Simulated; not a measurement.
Several starts with the same atoms were relaxed. [CH3O]+, drawn as C=[OH+]. Multiplicity 1 throughout.

Atoms are numbered as in this geometry, which each start damages in one way:

```xyz
5

C     -0.3955     0.0009     0.0056
O      0.7284    -0.4800     0.0056
H     -1.2409    -0.7021     0.0400
H     -0.6228     1.0750    -0.0240
H      1.5308     0.1062    -0.0272
```
Charge +1, spin multiplicity 1.

Level of theory: frozen-core CCSD(T)/def2-TZVP, restricted as run.

```
                                          start  first stationary point  final structure  point group  ΔE (kcal/mol)
-  --------------------------------------------  ----------------------  ---------------  -----------  -------------
A                 bond C1-O2 stretched by 0.9 A                 minimum       same bonds           Cs            0.0
B              positions of C1 and O2 exchanged                 minimum       [CH][OH2+]           Cs           79.3
C  every atom displaced at random, sigma 0.10 A                 minimum       same bonds           Cs            0.0
D                all coordinates scaled by 1.25                 minimum       same bonds           Cs            0.0
E  every atom displaced at random, sigma 0.20 A                 minimum       same bonds           Cs            0.0
F                all coordinates scaled by 0.88                 minimum       same bonds           Cs            0.0
G                 bond C1-H4 stretched by 0.5 A                 minimum       same bonds           Cs            0.0
```

ΔE is the electronic energy of the final structure above the lowest one found. Bonds are judged by distance (1.2 times the sum of covalent radii, 1.32 for bridging hydrogen, 1.5 where pieces are held stiffly; atoms across a flat four-ring of two O, N, S or halogen bridges, and doubly bridged s-block atoms, are not joined). These are local relaxations, not a global search.
B: The log notes that the restricted HF determinant, a minimum among restricted ones, is lowered by spin polarisation, as is common in HF with low-lying triplets, stretched bonds or diradicals.
B: The multiplicity was held at 1; other spin states were not compared, and one may lie lower.
